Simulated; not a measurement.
Input file for the program: R-CCSD(T)/cc-pVTZ on H2O2 (SMILES OO), a point of a torsion scan.

Input:
```yaml
crystal:
  periodic: [false, false, false]
  atoms:
    - {symbol: O, position_ang: [-0.65173316, 0.37605037, 0.26935649]}
    - {symbol: O, position_ang: [0.64591764, 0.38429261, -0.28036938]}
    - {symbol: H, position_ang: [-1.10434433, -0.38124587, -0.13083637]}
    - {symbol: H, position_ang: [0.52814458, 0.48759557, -1.23638450]}
basis:
  gaussian:
    orbitals: cc-pVTZ
magnetization: {spin_polarized: false}
correlation: {method: ccsd_t, electrons: outside_noble_gas}
scf: {lower_state_search: off}
```

Program output:

```
WARN dft: RAYON_NUM_THREADS=2 ignored (pool sized by the plan → 2); use --threads N
Functional definition: HF
these checks for a lower state are left out or cut short: stability, starts, cluster_reference, orbital_swaps, neighbouring_geometries, increment
integrals: 0.07 GiB planned
530 factors; integrals over basis functions are off by at most 6.4e-4 eV
mean field: 0.12 GiB planned
mean field evaluation 1: about -4103.3461 eV, gradient 2.4e1 eV
mean field evaluation 2: about -4103.3536 eV, gradient 2.4e1 eV
mean field evaluation 4: about -4104.3737 eV, gradient 2.1e0 eV
mean field evaluation 8: about -4104.3835 eV, gradient 4.5e-5 eV
mean field -4104.38352459 eV, -150.8333124777 hartree, gradient 1.6e-6 eV, S^2 0.000000; 0 other end points of the search recorded, 0 dependent functions left out
2 core orbitals not correlated
reference -4104.38352459 eV, -150.8333124777 hartree; 7, 7 occupied and 79, 79 virtual orbitals, 530 factors
second order -13.43196213 eV of doubles, -0.00000000 eV of singles
coupled cluster: 0.19 GiB planned
cycle   1  -13.27552678 eV  change    1.6e-1 eV  update   6.3e-2
cycle   2  -13.59467065 eV  change   -3.2e-1 eV  update   1.9e-2
cycle   3  -13.64815222 eV  change   -5.3e-2 eV  update   8.0e-3
cycle   4  -13.64590730 eV  change    2.2e-3 eV  update   1.9e-3
cycle   5  -13.64721867 eV  change   -1.3e-3 eV  update   9.4e-4
cycle   6  -13.64727793 eV  change   -5.9e-5 eV  update   3.6e-4
cycle   7  -13.64710788 eV  change    1.7e-4 eV  update   1.4e-4
cycle   8  -13.64707973 eV  change    2.8e-5 eV  update   5.0e-5
cycle   9  -13.64706906 eV  change    1.1e-5 eV  update   1.8e-5
cycle  10  -13.64706824 eV  change    8.1e-7 eV  update   7.7e-6
perturbative correction -0.48586921 eV, -0.0178553642 hartree
Total energy: -4118.51646205 eV, -151.3526883496 hartree
Checks for a lower state left out: stability, starts, cluster_reference, orbital_swaps, neighbouring_geometries, increment
```

The calculation finished and met its thresholds.

Cost: roughly 1.3 core-seconds.
